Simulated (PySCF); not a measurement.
# SiH2SF (SMILES F[SiH]S): levels of theory compared

Wanted: a comparison of 6 runs (UB2PLYP/STO-3G, UPBE/STO-3G, UPBE0/STO-3G, NEVPT2(3,3)/STO-3G, UCCSDT/STO-3G, UCISD/STO-3G) of SiH2SF. The job is set up through a Python script.

The calculation is run with PySCF 2.14.0.

2 further runs of the same task are left out: 2 set aside as unsound or not needed.

**1. Starting point**

SiH2SF: 5 atoms, total charge 0, spin state doublet. SMILES: `F[SiH]S`. The Si2–H4 distance was set to 1.787 Å, away from the relaxed value.

Bond lengths: F1–Si2 1.603 Å, Si2–S3 2.122 Å, S3–H5 1.344 Å. Angles: F1–Si2–S3 112.5°, Si2–S3–H5 95.0°. A long bond or contact: Si2–H4 1.787 Å.

**2. The energy at UB2PLYP/STO-3G (run 1)**

job.py

```python
from pyscf import gto, dft, mp

system = gto.Mole()
system.atom = '''
F     -1.243820    -0.277539     1.296614
Si    -0.630920     0.081661    -0.140886
S      1.399180     0.688161    -0.029386
H     -0.621800    -1.416500    -1.115500
H      1.141180     1.849161     0.597414
'''
system.basis = 'sto-3g'
system.verbose = 3
system.max_memory = 1860
system.spin = 1
system.build()

mf = dft.UKS(system, xc='0.53*HF + 0.47*B88, 0.73*LYP')
mf.grids.level = 5
mf.conv_tol = 1e-10
mf.kernel()
if not mf.converged:
    mf = mf.newton().run(mf.mo_coeff, mf.mo_occ)

pt = mp.MP2(mf, frozen=11).run()
e_tot = mf.e_tot + 0.27 * pt.e_corr
print('PT2 part  %.8f' % (0.27 * pt.e_corr))
print('E = %.10f Eh' % e_tot)
```

Started as:

```console
OMP_NUM_THREADS=1 python job.py
```

The program printed:

```text
WARN: HOMO -0.134438148310323 >= LUMO -0.134438148310324

converged SCF energy = -778.999865010665  <S^2> = 0.7557356  2S+1 = 2.0057274
E(UMP2) = -779.109063165874  E_corr = -0.109198155208799
E(SCS-UMP2) = -779.116507058615  E_corr = -0.116642047949139
PT2 part  -0.02948350
E = -779.0293485126 Eh
```

Wall time 9.3 s (1 thread of Arm Neoverse V1, shared host); peak memory 0.23 GiB.

**3. A single-point energy at UPBE/STO-3G (run 2)**

input.py

```python
from pyscf import gto, dft

mol = gto.Mole()
mol.atom = [
    ('F', (-1.243820, -0.277539, 1.296614)),
    ('Si', (-0.630920, 0.081661, -0.140886)),
    ('S', (1.399180, 0.688161, -0.029386)),
    ('H', (-0.621800, -1.416500, -1.115500)),
    ('H', (1.141180, 1.849161, 0.597414)),
]
mol.verbose = 3
mol.basis = 'sto-3g'
mol.spin = 1
mol.max_memory = 1860
mol.build()

mf = dft.UKS(mol)
mf.xc = 'pbe'
mf.conv_tol = 1e-10
mf.grids.level = 5
mf.kernel()
if not mf.converged:
    mf = mf.newton().run(mf.mo_coeff, mf.mo_occ)

e_final = mf.e_tot
print('Final energy', e_final)
```

Started as:

```console
OMP_NUM_THREADS=1 python input.py
```

The program printed:

```text
WARN: HOMO -0.159722290700359 >= LUMO -0.159722290700361

converged SCF energy = -779.009392805726  <S^2> = 0.75097048  2S+1 = 2.0009702
Final energy -779.0093928057257
```

Run time: 7.5 s. Hardware: 1 thread of Arm Neoverse V1, shared host; peak memory 0.23 GiB.

Runs 3 to 5 aren't shown in full; the table further down has their settings and results.

**4. A single-point energy at UCISD/STO-3G (run 6)**

run.py

```python
from pyscf import gto, scf, ci

molecule = gto.Mole()
molecule.atom = '''
F     -1.243820    -0.277539     1.296614
Si    -0.630920     0.081661    -0.140886
S      1.399180     0.688161    -0.029386
H     -0.621800    -1.416500    -1.115500
H      1.141180     1.849161     0.597414
'''
molecule.verbose = 3
molecule.spin = 1
molecule.max_memory = 1860
molecule.basis = 'sto-3g'
molecule.build()

calc0 = scf.UHF(molecule)
calc0.conv_tol = 1e-10
calc0.kernel()
if not calc0.converged:
    calc0 = calc0.newton().run(calc0.mo_coeff, calc0.mo_occ)

cisd = ci.CISD(calc0, frozen=11)
cisd.kernel()
etot = cisd.e_tot
print('E(%s) = %.9f' % ('CISD', etot))
```

Started as:

```console
OMP_NUM_THREADS=1 python run.py
```

The program printed:

```text
converged SCF energy = -777.919595923523  <S^2> = 0.75987857  2S+1 = 2.0098543
E(UCISD) = -778.0173907297681  E_corr = -0.097794806244625
E(CISD) = -778.017390730
```

Run time: 0.81 s. Hardware: 1 thread of Arm Neoverse V1, shared host; peak memory 0.1 GiB.

**5. Overview of the runs**

```tsv
run	level	frozen core orbitals	integration grid	energy (Eh)	dipole moment (D) of the reference	HOMO energy (eV)	LUMO energy (eV)	wall time
1	UB2PLYP/STO-3G	11	5	-779.029349	1.37	-3.85	2.29	9.3 s
2	UPBE/STO-3G	–	5	-779.009393	1.30	-1.08	0.07	7.5 s
3	UPBE0/STO-3G	–	5	-779.121846	1.29	-2.57	0.91	11 s
4	NEVPT2(3,3)/STO-3G	–	–	-778.006830	1.68	–	–	1.2 s
5	UCCSDT/STO-3G	11	–	-778.026851	1.64	-6.03	5.09	4.2 s
6	UCISD/STO-3G	11	–	-778.017391	1.64	-6.03	5.09	0.81 s
```

**6. Outcome**

| quantity | value |
| --- | --- |
| run 6: total energy | -778.01739 Eh |
| run 6: dipole moment (Hartree–Fock density) | 1.64 D |
| run 6: HOMO energy (Hartree–Fock orbitals) (highest over α and β) | -6.03 eV |
| run 6: LUMO energy (Hartree–Fock orbitals) (lowest over α and β) | 5.09 eV |
| run 6: correlation energy (11 core orbitals frozen) | -97.8 mEh |
| run 6: ⟨S²⟩ of the reference determinant | 0.760 |

Over runs 1, 2, 3 the dipole moment (its size) runs from 1.29 D (UPBE0/STO-3G) to 1.37 D (UB2PLYP/STO-3G). A double hybrid's value is that of its SCF part. Totals of different functionals can't be ranked against each other. In runs 1, 2, 3, 4, 5, 6 the basis is minimal, so the values are rough. All runs together took 34 s, the longest 11 s.
